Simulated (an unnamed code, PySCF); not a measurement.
Wanted: the gas-phase enthalpy of formation of CCC[SiH]([SiH3])[SiH3] at 298 K. Reaction (SMILES): CCC[SiH]([SiH3])[SiH3] + 2 C (CH4) + 2 [SiH4] (SiH4) → 2 CC (C2H6) + C[SiH3] [methylsilane] + 2 [SiH3][SiH3]; bond separation energy.

Geometries: B3LYP-D3(BJ)/def2-TZVP minima from the unnamed code, one conformer each, not searched for the lowest. Valence correlation only, unless marked. UHF or UKS for open shells. Spin-orbit coupling is left out. Non-relativistic. Basis-set limits of correlation are two-point, X^-3; Hartree-Fock from the larger set. The bracket is a focal-point correction in the basis named. Thermal terms are rigid-rotor harmonic-oscillator values from B3LYP-D3(BJ) frequencies (PySCF) at 298.15 K and 1 atm. 1 Eh = 627.5095 kcal/mol. PBE is always shown; the other two functionals were drawn at random. The atomisation route leaves out scalar relativity and anharmonic zero-point terms, the atoms' spin-orbit terms, and in the frozen-core level the core correlation. Atomic data: G2/97 table in ASE, which holds older values for B and Si.

Tabulated enthalpies of formation of the partners: C (CH4) -17.8 kcal/mol, ATcT 1.112; CC (C2H6) -20.0 kcal/mol, ATcT 1.112; C[SiH3] -7.0 kcal/mol, G2/97 table; [SiH3][SiH3] 19.1 kcal/mol, G2/97 table; [SiH4] (SiH4) 8.2 kcal/mol, G2/97 table. G2/97 and CRC values are older and not checked against later work.

```
level                                                                   computed ΔH of the reaction (kcal/mol)  ΔHf by atomisation and measured atoms (kcal/mol)
----------------------------------------------------------------------  --------------------------------------  ------------------------------------------------
PBE/def2-TZVPD (unnamed code)                                                                                    1.1                                              10.3
PBE0-D4/def2-TZVPD (unnamed code + dftd4)                                                                        3.5                                               5.0
wB97X-V/def2-TZVPD (unnamed code)                                                                                2.8                                              -7.1
RI-MP2/CBS(cc-pV(T+d)Z,cc-pV(Q+d)Z)+[CCSD(T)-MP2]/cc-pV(T+d)Z (unnamed code)                                     4.0                                              -0.8
```

**Question.** Derive ΔHf from the reaction at each level, and compare how far the levels part by the two routes.

**Answer.** 
The partners sum to 10.4 kcal/mol (products minus other reactants), so ΔHf = (10.4 - ΔH):
- PBE/def2-TZVPD: 9.3
- PBE0-D4/def2-TZVPD: 6.9
- wB97X-V/def2-TZVPD: 7.6
- RI-MP2/CBS(cc-pV(T+d)Z,cc-pV(Q+d)Z)+[CCSD(T)-MP2]/cc-pV(T+d)Z: 6.4
All levels span 2.9 kcal/mol by the reaction and 17.4 by atomisation; without PBE they span 1.2 and 12.1. The target has no sound value in the tables used.
